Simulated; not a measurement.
Zinc-blende CdS (metastable phase), relaxed (plane waves) with several semilocal functionals. Each gives its own volume and its own bulk modulus:

```json
[
 {"level": "LDA", "V0 (Å³/atom)": "23.846", "bulk modulus (GPa)": "68.04", "ln V0": "3.1716", "ln B0": "4.2201"},
 {"level": "PBEsol-D3(BJ)", "V0 (Å³/atom)": "24.001", "bulk modulus (GPa)": "66.33", "ln V0": "3.1781", "ln B0": "4.1946"},
 {"level": "PBEsol", "V0 (Å³/atom)": "24.697", "bulk modulus (GPa)": "61.44", "ln V0": "3.2067", "ln B0": "4.1181"},
 {"level": "r²SCAN-D4", "V0 (Å³/atom)": "25.097", "bulk modulus (GPa)": "62.39", "ln V0": "3.2227", "ln B0": "4.1334"},
 {"level": "PBE", "V0 (Å³/atom)": "26.021", "bulk modulus (GPa)": "53.41", "ln V0": "3.2589", "ln B0": "3.9780"},
 {"level": "rVV10", "V0 (Å³/atom)": "26.115", "bulk modulus (GPa)": "55.28", "ln V0": "3.2625", "ln B0": "4.0124"}
]
```

**Question.** Fit a straight line to ln B0 against ln V0. What does it predict for r²SCAN, whose volume is 25.384 Å³/atom?

**Answer.** With x = ln V0 and y = ln B0: means 3.21675 and 4.10943; Σ(Δx Δy) = -0.01821, Σ(Δx²) = 0.007538, so the slope is -2.42. At x = 3.2341 the line gives y = 4.10943 + (-2.42) × (3.2341 − 3.21675) = 4.0674, or 58.40 GPa. The run with r²SCAN gives 60.51 GPa, +3.6 % from the line. The rows used scatter about it by up to 3.9 %, while the largest value lies 27 % above the smallest. For comparison, PBE's own equation of state has B′ = 4.6, the slope −d ln B/d ln V at a fixed functional; the two needn't agree, since functionals also differ at one volume.

The program's density-functional and Hartree–Fock values are scalar-relativistic unless marked +SOC, with PAW data made under PBE.

The program is a code for electronic structure.
